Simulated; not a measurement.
Input file:

```yaml
crystal:
  periodic: [false, false, false]
  atoms:
    - {symbol: F, position_ang: [0.000000, -1.270593, 1.599859]}
    - {symbol: Ge, position_ang: [0.000000, 0.428948, 1.113286]}
    - {symbol: Ge, position_ang: [0.000000, -0.116879, -1.506780]}
    - {symbol: H, position_ang: [0.000000, 1.458985, -1.797121]}
basis:
  gaussian: {orbitals: cc-pVDZ}
total_charge: 1
magnetization: {spin_polarized: true, initial_magnetization: 1}
correlation: {method: ccsdt_q, electrons: outside_noble_gas}
```

```sh
$ dft run in.yaml --threads 1 --pin off --events-out ev --progress --plain --max-ram 2393MiB
```

Log:

```
1438 factors; integrals over basis functions are off by at most 1.9e-7 eV
mean field evaluation 1: about -115653.1260 eV, gradient 4.1e1 eV
mean field evaluation 2: about -115653.1688 eV, gradient 4.1e1 eV
mean field evaluation 4: about -115659.6121 eV, gradient 2.5e0 eV
mean field evaluation 8: about -115659.7371 eV, gradient 4.0e-1 eV
mean field evaluation 16: about -115659.7420 eV, gradient 2.2e-6 eV
mean field evaluation 32: about -115659.7417 eV, gradient 6.1e-2 eV
mean field evaluation 64: about -115654.9149 eV, gradient 3.2e0 eV
mean field evaluation 96: about -115658.5418 eV, gradient 2.0e-1 eV
mean field evaluation 128: about -115657.7232 eV, gradient 5.3e-3 eV
mean field evaluation 160: about -115657.1127 eV, gradient 3.0e-1 eV
...
mean field -115659.74200713 eV, -4250.4171217732 hartree, gradient 2.2e-6 eV, S^2 0.811401; 8 other end points of the search recorded, 0 dependent functions left out
determinant -115659.74200713 eV, -4250.4171217732 hartree, with singles and doubles -115669.08943405 eV, -4250.7606333765 hartree
determinant -115658.54766519 eV, -4250.3732305163 hartree, with singles and doubles -115668.25027291 eV, -4250.7297947733 hartree
determinant -115657.72318493 eV, -4250.3429314257 hartree, with singles and doubles -115666.79532204 eV, -4250.6763263153 hartree
determinant -115657.11350921 eV, -4250.3205262563 hartree, with singles and doubles -115666.53077682 eV, -4250.6666044576 hartree
29 core orbitals not correlated: weight in the atoms' cores, before any rotation towards them, 0.977 or more for the frozen orbitals, at most 0.027 for the correlated occupied ones
reference -115659.74200713 eV, -4250.4171217732 hartree; 8, 7 occupied and 36, 37 virtual orbitals, 1438 factors
second order -8.48126435 eV of doubles, -0.00000000 eV of singles
...
cycle  13  -9.62437229 eV  change   -3.4e-6 eV  update   9.0e-5
cycle  14  -9.62440619 eV  change   -3.4e-5 eV  update   6.2e-5
cycle  15  -9.62434003 eV  change    6.6e-5 eV  update   3.9e-5
cycle  16  -9.62431209 eV  change    2.8e-5 eV  update   2.2e-5
cycle  17  -9.62430288 eV  change    9.2e-6 eV  update   1.3e-5
cycle  18  -9.62429605 eV  change    6.8e-6 eV  update   7.6e-6
cycle  19  -9.62429445 eV  change    1.6e-6 eV  update   5.1e-6
cycle  20  -9.62429720 eV  change   -2.8e-6 eV  update   3.0e-6
cycle  21  -9.62429850 eV  change   -1.3e-6 eV  update   2.1e-6
cycle  22  -9.62429824 eV  change    2.5e-7 eV  update   1.3e-6
perturbative correction -0.02632281 eV, -0.0009673455 hartree
Total energy: -115669.39262819 eV, -4250.7717755556 hartree
```

Ran on 1 thread of Arm Neoverse V2, shared host: 1.8 min wall, 0.83 GiB peak host memory.
